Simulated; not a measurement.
**Structure relaxation of PS**

The calculation used an electronic-structure code, DFT PBE, scalar-relativistic, plane waves, PAW. Cutoff 420 eV, Γ-centred k mesh, Gaussian smearing, no spin polarisation in the final step.

The start puts PS on the CoSn structure type (P6/mmm, No. 191), with P in place of Co, S in place of Sn, at a guessed volume.

```yaml
crystal:
  lattice:
    - [5.82789, 0.00000, 0.00000]
    - [-2.91394, 5.04710, 0.00000]
    - [0.00000, 0.00000, 4.70205]
  atoms:
    - { symbol: P, position: [0.50000, 0.00000, 0.00000] }
    - { symbol: P, position: [0.50000, 0.50000, 0.00000] }
    - { symbol: P, position: [0.00000, 0.50000, 0.00000] }
    - { symbol: S, position: [0.00000, 0.00000, 0.00000] }
    - { symbol: S, position: [0.33333, 0.66667, 0.50000] }
    - { symbol: S, position: [0.66667, 0.33333, 0.50000] }
```

Cell and atoms relax at zero pressure; the relaxation can't lower the symmetry of the start. After a coarse first stage the cell is made exact in the group found at 0.06 Å.

Formation energies are uncorrected and refer to the elements' standard structures at the same level.

Question: Which crystal results?

Answer: It keeps P6/mmm (No. 191). The result has the CoSn (P on Co sites) structure. Conventional cell: a = 5.583 Å, c = 3.874 Å. P is coordinated by 4 S at 2.52 Å, 4 P at 2.79 Å and 2 S at 2.79 Å; S on Wyckoff site a (1 atom of the primitive cell) has 6 P at 2.79 Å; around S on Wyckoff site d (2 atoms of the primitive cell) lie 6 P at 2.52 Å.

```cif
data_structure
_symmetry_space_group_name_H-M 'P6/mmm'
_symmetry_Int_Tables_number 191
_cell_length_a 5.5827
_cell_length_b 5.5827
_cell_length_c 3.8736
_cell_angle_alpha 90.000
_cell_angle_beta 90.000
_cell_angle_gamma 120.000
_cell_volume 104.55
loop_
_atom_site_label
_atom_site_type_symbol
_atom_site_symmetry_multiplicity
_atom_site_Wyckoff_symbol
_atom_site_fract_x
_atom_site_fract_y
_atom_site_fract_z
_atom_site_occupancy
P1 P 3 f 0.50000 0.00000 0.00000 1
S1 S 1 a 0.00000 0.00000 0.00000 1
S2 S 2 d 0.33333 0.66667 0.50000 1
```

Question: What are its volume, energy, density and gap?

Answer: The volume per atom is 17.43 Å³ and the density is 3.00 g/cm³. The energy over the elements is 0.62 eV/atom and the gap on the 12×12×10 mesh is 0 eV (a metal).

The final run used a 12×12×10 mesh on its 6-atom cell and 0.10 eV smearing. For metals, differences of a few meV/atom aren't resolved. A later test with randomly moved atoms lowered the energy by 556 meV/atom on a coarse mesh, so it isn't stable against such moves and is likely a saddle point held by symmetry. The steps took roughly 2.2 core-minutes in all.